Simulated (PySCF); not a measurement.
Constitutional and geometric isomers with formula C4H6. Gas-phase values, no solvent. Strings in code marks are SMILES.

The vertical ionisation energy (Delta-SCF) from two functionals at the same geometries (CAM-B3LYP-D3(BJ)/def2-TZVP), both in PySCF: PBE-D3(BJ)/def2-TZVP and CAM-B3LYP-D3(BJ)/def2-TZVP. Delta-SCF ions had no search for a lower state. 

```json
[
 {"species": "`C#CCC`", "PBE-D3(BJ)/def2-TZVP (eV)": "9.96", "CAM-B3LYP-D3(BJ)/def2-TZVP (eV)": "10.19"},
 {"species": "`[C@H]12C[C@@H]2C1`", "PBE-D3(BJ)/def2-TZVP (eV)": "9.23", "CAM-B3LYP-D3(BJ)/def2-TZVP (eV)": "9.36"},
 {"species": "`C1(=C)CC1`", "PBE-D3(BJ)/def2-TZVP (eV)": "9.71", "CAM-B3LYP-D3(BJ)/def2-TZVP (eV)": "9.74"}
]
```

Over these rows, drawn at random from the members with no instability flagged (it was tested for open shells, ions and some series alone), PBE minus CAM-B3LYP-D3(BJ): mean -0.13 eV, from -0.23 eV to -0.03 eV.
